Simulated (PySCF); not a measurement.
**Nonlinear optical response: SMILES [H]/N=C\OCC, C3H7NO**

Geometry:
| atom | x (Å) | y (Å) | z (Å) |
| --- | --- | --- | --- |
| C1 | -1.800 | 0.277 | 0.020 |
| C2 | -0.396 | -0.300 | 0.060 |
| O3 | 0.527 | 0.764 | -0.143 |
| C4 | 1.836 | 0.476 | -0.146 |
| N5 | 2.449 | -0.602 | 0.004 |
| H6 | -2.527 | -0.516 | 0.171 |
| H7 | -1.919 | 1.024 | 0.800 |
| H8 | -1.982 | 0.749 | -0.942 |
| H9 | -0.269 | -1.053 | -0.730 |
| H10 | -0.205 | -0.772 | 1.034 |
| H11 | 2.411 | 1.382 | -0.312 |
| H12 | 1.876 | -1.428 | 0.158 |

Method used: quadratic response wB97X-D/aug-cc-pVDZ first hyperpolarisability, Taylor convention, gas phase in PySCF. Geometry: GFN2-xTB, dihedral held. The dihedral C1–C2–O3–C4 is held at 180°.

(1) Give β for the processes computed.

(2) Which lowest excitations, dipole and polarisabilities go with it?

Answers

(1) In au, Taylor convention; the vector part is βᵢ = ⅓ Σⱼ (βᵢⱼⱼ + βⱼᵢⱼ + βⱼⱼᵢ); β∥ is 3/5 of the vector part along the dipole, the dipole points from − to +:
```
                   process  λ (nm)  β vector norm    β∥  β HRS  depolarisation ratio
           static β(0;0,0)       ∞           68.0  20.8   36.7                  2.81
second harmonic β(−2ω;ω,ω)    1907           71.3  22.1   38.3                  2.83
         Pockels β(−ω;ω,0)    1907           69.1  21.2      –                     –
second harmonic β(−2ω;ω,ω)    1064           79.3  25.3   42.2                  2.86
         Pockels β(−ω;ω,0)    1064           71.5  22.2      –                     –
```

(2) S1 6.52 eV (f = 0.007); S2 7.22 eV (f = 0.034); S3 7.28 eV (f = 0.038); dipole 2.84 D; isotropic α 51.4 au static, 51.5 au at 1907 nm, 51.8 au at 1064 nm, 51.9 au at 953.5 nm, 53.0 au at 532 nm.

Timing: the PySCF run behind this (12 atoms in its input) needed 20 s on one thread of Arm Neoverse V2, with a peak memory of 0.61 GiB. The host was shared, so the time is rough.
